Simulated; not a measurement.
Program: an electronic-structure code.

Input file:

```yaml
crystal:
  periodic: [false, false, false]
  atoms:
    - { symbol: Si, position_ang: [-0.112737, -0.048723, -1.739616] }
    - { symbol: H, position_ang: [-0.060789, -0.532403, -3.093578] }
    - { symbol: H, position_ang: [1.238109, 0.076172, -1.268148] }
    - { symbol: H, position_ang: [-0.838666, -1.012929, -0.960981] }
    - { symbol: H, position_ang: [-0.781086, 1.222081, -1.751428] }
    - { symbol: C, position_ang: [0.122063, 0.032323, 1.795931] }
    - { symbol: F, position_ang: [-0.236902, 0.89314, 0.745066] }
    - { symbol: H, position_ang: [1.215145, -0.166608, 1.788025] }
    - { symbol: H, position_ang: [-0.404695, -0.941698, 1.706334] }
    - { symbol: H, position_ang: [-0.140543, 0.478546, 2.778397] }
basis:
  gaussian: { orbitals: STO-3G }
hamiltonian:
  xc: cam_b3lyp
  dispersion: d4
md:
  timestep: 0.5
  n_steps: 25
  ensemble: npt_langevin
  temperature: 200.0
  initial_velocities: maxwell_boltzmann
  seed: 79577
  masses: [{ species: H, mass: 3.016 }]
  pressure: 1.0
```

Run as:

```bash
$ dft run input.yaml --threads 1 --pin off --max-ram 2048MiB --backend cpu --events-out ev --progress --plain --runs-dir out
```

Q: What does the program answer?

A: The input was rejected before any iteration.

```
Error: invalid value for `basis.gaussian`: such a run doesn't read md.pressure; remove what it names
```

Run time: the CAM-B3LYP-D4/STO-3G dynamics run behind this (10 atoms in its input) lasted 0.06 s of wall time on one thread of AMD EPYC (Zen 3). The host was shared with other jobs. The program was a development build.
